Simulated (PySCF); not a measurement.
Gas-phase reaction: 3 SiH₂Cl₂ + C₄H₆ (cyclic) ⇌ 2 CH₃SiCl₃ + (CH₃)₂Si

Computed with PySCF and rigid-rotor harmonic-oscillator thermochemistry at 1 bar. † marks an energy on the PBE0/def2-TZVP geometry and frequencies; other levels use their own. MP2 freezes the core. 6-31G* has spherical d functions here. All species are closed-shell singlets. (CH₃)₂Si: computed as isolated molecules; such fragments, hydroxides, amides, oligomers or adducts are transient or little studied in the gas. MP2 isn't extrapolated to the basis-set limit.

HF/6-31G* gives ΔH°(298 K) = -161 kJ.

Question: What do r2SCAN/def2-TZVP†, PBE/def2-SVP, MP2/def2-TZVPP† give?

Answer: r2SCAN/def2-TZVP†: -216 kJ; PBE/def2-SVP: -198 kJ; MP2/def2-TZVPP†: -214 kJ. For scale, ΔH°(298 K) is -161 kJ at this level, -225 kJ at ωB97M-V/def2-TZVP†, and runs from -237 to 160 kJ over the 19 levels computed († marks an energy on the PBE0/def2-TZVP geometry).
